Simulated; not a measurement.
Task: a composite energy at a relaxed geometry of AlH5NP, SMILES N[PH][AlH2], with the program, Python API. Give the script and its output. Use (for the species named): B3LYP, def2-SVP basis, multiplicity 1.

```yaml
atoms:
  - { symbol: N, position_ang: [-1.2389, 0.3148, -0.7659] }
  - { symbol: P, position_ang: [-0.7055, 0.3765, 0.9217] }
  - { symbol: Al, position_ang: [1.0581, -1.0624, 0.5088] }
  - { symbol: H, position_ang: [-2.0352, 1.0133, -0.8220] }
  - { symbol: H, position_ang: [-0.5439, 0.7804, -1.3948] }
  - { symbol: H, position_ang: [0.0898, 1.6053, 0.7712] }
  - { symbol: H, position_ang: [2.6089, -0.4912, 0.4980] }
  - { symbol: H, position_ang: [0.8588, -2.5939, 0.2272] }
```

Script `composite_alh5np.py`:
```python
import itertools

import dft as az
from ase import Atoms
from ase.data import atomic_numbers, covalent_radii
import numpy as np

SETTINGS = {
    'basis_set': 'def2-SVP',
    'xc': 'b3lyp',
}


def main() -> None:
    atoms = Atoms(['N', 'P', 'Al', 'H', 'H', 'H', 'H', 'H'], positions=[
        [-1.2389, 0.3148, -0.7659],
        [-0.7055, 0.3765, 0.9217],
        [1.0581, -1.0624, 0.5088],
        [-2.0352, 1.0133, -0.822],
        [-0.5439, 0.7804, -1.3948],
        [0.0898, 1.6053, 0.7712],
        [2.6089, -0.4912, 0.498],
        [0.8588, -2.5939, 0.2272],
    ])
    molecule = az.Crystal.molecule_from_ase(atoms)

    base = (
        molecule.calculation()
        .basis(gaussian=SETTINGS['basis_set'])
        .functional(SETTINGS['xc'])
        .accuracy('medium')
    )
    symbols = [site.symbol for site in molecule.cartesian_sites]
    start = np.array([site.position_ang for site in molecule.cartesian_sites], dtype=float)
    data = base.relax(force_tolerance=0.01, max_steps=100).run(threads=1, pin='off').report
    end = np.array(data['positions_ang'])
    radius = [covalent_radii[atomic_numbers[s]] for s in symbols]
    span = lambda where, i, j: np.linalg.norm(where[i] - where[j])
    bonded = [(i, j) for i, j in itertools.combinations(range(len(symbols)), 2) if min(span(start, i, j), span(end, i, j)) < 1.2 * (radius[i] + radius[j])]
    print('pair        before    after (A)')
    for i, j in bonded:
        print(f'{symbols[i]}{i}-{symbols[j]}{j}'.ljust(10), f'{span(start, i, j):8.4f} {span(end, i, j):8.4f}')
    for first, second in list(itertools.combinations(bonded, 2)):
        shared = set(first) & set(second)
        if shared and symbols[(j := shared.pop())] != 'H':
            i, k = sorted((set(first) | set(second)) - {j})
            u, v = end[i] - end[j], end[k] - end[j]
            angle = np.degrees(np.arccos(np.clip(u @ v / np.linalg.norm(u) / np.linalg.norm(v), -1, 1)))
            print(f'final angle {symbols[i]}{i}-{symbols[j]}{j}-{symbols[k]}{k}: {angle:.2f} deg')

    minimum = az.Crystal.molecule()
    for symbol, place in zip(symbols, end):
        minimum = minimum.atom(symbol, place.tolist())
    at_minimum = minimum.calculation()
    level = lambda method, basis: at_minimum.basis(gaussian=basis).correlation(method).run(threads=1, pin='off').report
    small, large, cluster = level('mp2', 'cc-pVDZ'), level('mp2', 'cc-pVTZ'), level('ccsd_t', 'cc-pVDZ')
    corr = lambda each: (each['free_energy_ev'] - each['reference_energy_ev']) / 27.211386246
    mp2_limit = (27 * corr(large) - 8 * corr(small)) / 19
    pieces = {'HF / cc-pVTZ': large['reference_energy_ev'] / 27.211386246, 'MP2 correlation, DZ-TZ limit': mp2_limit, 'CCSD(T) - MP2 / cc-pVDZ': corr(cluster) - corr(small)}
    for name, value in pieces.items():
        print(f'{name:32s} {value:14.6f} Ha')
    print(f'{"sum":32s} {sum(pieces.values()):14.6f} Ha')
    print('T1 diagnostic', round(cluster['correlation']['coupled_cluster']['t1_diagnostic'], 4))


if __name__ == '__main__':
    main()
```

```console
$ python composite_alh5np.py
pair        before    after (A)
N0-P1        1.7710   1.7316
N0-H3        1.0607   1.0166
N0-H4        1.0466   1.0163
P1-Al2       2.3133   2.3262
P1-H5        1.4714   1.4417
Al2-H6       1.6527   1.5887
Al2-H7       1.5699   1.5870
final angle P1-N0-H3: 113.87 deg
final angle P1-N0-H4: 119.63 deg
final angle N0-P1-Al2: 105.12 deg
final angle N0-P1-H5: 106.97 deg
final angle H3-N0-H4: 110.32 deg
final angle Al2-P1-H5: 99.43 deg
final angle P1-Al2-H6: 117.02 deg
final angle P1-Al2-H7: 121.23 deg
final angle H6-Al2-H7: 121.26 deg
HF / cc-pVTZ                        -640.054264 Ha
MP2 correlation, DZ-TZ limit          -0.491141 Ha
CCSD(T) - MP2 / cc-pVDZ               -0.057018 Ha
sum                                 -640.602424 Ha
T1 diagnostic 0.0132
```

Notes:
- The settings weren't tested for convergence.
- The sum leaves out core correlation, relativity, the Hartree-Fock basis error and zero-point energy; a DZ-TZ extrapolation is rough.
- b3lyp holds the VWN-RPA fit, as in Gaussian; the form of ORCA and Turbomole is b3lyp5.
- Inner cores stay frozen, so this is valence correlation.
- For Al to Cl the sets with a tight d function, cc-pV(X+d)Z, are usual.
- Run time: 44 s on 1 thread of Arm Neoverse V1, on a shared host, peak memory 0.36 GiB.
